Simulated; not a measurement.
## How far each method lies from full CI for InH, singlet

Geometry: a point of a stretch scan, not a stationary point.

```xyz
2

In    0.0000    0.0000    0.0000
H     0.0000    0.0000    4.8850
```

Basis def2-TZVPP with its core potentials. Only valence electrons are correlated (noble-gas cores and the filled d shells of p-block atoms frozen), which leaves 4 electrons in 55 orbitals. R marks a restricted (for open shells ROHF) determinant. Active spaces: pair = (2e, 2o) about the gap. No spin–orbit coupling is included; scalar relativity enters through the core potentials alone.

Full CI is exact within this basis and frozen core; it isn't the basis-set limit.

The R cluster runs have T1 = 0.273, too large to trust, so RMP2, RCCSD, RCCSD(T), RCCSDT(Q), RCCSDT aren't compared. RHF is unstable: UHF (⟨S²⟩ = 1.01) lies 2.31 eV below the lowest RHF solution. Higher spins weren't run at this geometry and may lie near or lower.

* UHF ⟨S²⟩: 1.006
* T1 diagnostic (RCCSD): 0.2727
* largest doubles amplitude (RCCSD): 0.950

Question: From what is known of these methods and the diagnostics, rank them by the size of their error in total energy against full CI in def2-TZVPP, smallest first (an estimate: the text doesn't fix the numbers).
A. CISD
B. CASSCF (pair space)
C. MRCISD+Q (pair space)
D. NEVPT2 (pair space)
E. RHF

Answer: C (4.1 kJ/mol), D (30.5 kJ/mol), A (51.8 kJ/mol), B (118.3 kJ/mol), E (336.4 kJ/mol).

All errors are against full CI in def2-TZVPP. Below it: MRCISD+Q (pair space). With T1 at 0.273 and a doubles amplitude of 0.95 one determinant is a poor start. Within each family the higher level lies nearer, as is usual though not guaranteed.

The full-CI state has the irrep A1 of C2v, in the program's axes (one component, if the state is degenerate).

Its occupations show that no single determinant describes this state well.

Natural occupations of full CI about the gap: 1.907 1.207 0.777 0.036 0.036 0.010 0.008 0.008 0.006 0.004; effectively unpaired electrons, Σ n²(2−n)², 1.86.

Cost: 21 timed runs behind this (inputs of 2 atoms) needed 0.78 to 33 s of wall time each (median 6 s), on one thread of Intel Xeon 6975P-C. Among them: PBE/def2-TZVPP, 7 s; CCSD(T)/def2-TZVPP (2 runs), 3.3 to 14 s each; CCSDT(Q)/def2-TZVPP (2 runs), 5.5 to 30 s each. Launch command: `dft run in.yaml --threads 1 --pin off --events-out ev --progress --plain --max-ram 2393MiB`. This isn't a like-for-like benchmark. The hosts were shared, and the program was a development build.
